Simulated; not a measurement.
`[AlH2][SiH2]P` + `N=C(F)F` → `FC(F)=NP` + `[AlH2][SiH3]`  (cleavage of the P–Si bond)

Computed with an electronic-structure code on PBE0-D4/def2-TZVP structures; ΔE is electronic, products minus reactants. CCSD(T)/CBS adds triple-zeta CCSD(T) − MP2 to the extrapolated MP2 energy (def2 sets, frozen cores). This one scheme is used for every species. Functionals use def2-TZVPP. B3LYP here is the variant with VWN-RPA as its local correlation; programs differ in this. Each species was taken in one conformer, which may not be the lowest.

CCSD(T)/CBS gives +11.9 kcal/mol.

**Question.** Another level gave +11.5 kcal/mol. Which?
A. CCSD(T)/def2-TZVPP
B. B3LYP/def2-TZVPP
C. PBE-D4/def2-TZVPP
D. RPA@PBE/def2-TZVPP

**Answer.** A. CCSD(T)/def2-TZVPP 11.5, B3LYP 9.4, PBE-D4 12.5, RPA@PBE/def2-TZVPP 10.5 kcal/mol.

Largest T1 diagnostic among the species: 0.014.

Leaving LDA and LC-ωPBE aside and taking each functional with its dispersion term where it has one, the values, not all of them listed here, spread over 3.8 kcal/mol, from CAM-B3LYP-D4 to HSE06-D4. LDA lies −1.1 kcal/mol from PBE without D4. In def2-TZVPP, CCSD(T) changes the Hartree–Fock value by +3.2 kcal/mol (the triples alone add +0.4 kcal/mol) and MP2 changes it by +3.0 kcal/mol.

CCSD(T)/CBS has its own doubt, a few kJ/mol and more with outer-core shells, so smaller differences from it don't rank the levels.

Wall-clock times of runs on species here (5 to 9 atoms): PBE-D4/def2-TZVPP single point (4 runs), 1.6 to 2.5 s each; PBE0-D4/def2-TZVP vibrational analysis (4 runs), 44 s to 1.8 min each. They ran on 2 threads of various Arm Neoverse and Intel Xeon processors (where recorded). Some hosts were shared, and the program was a development build.
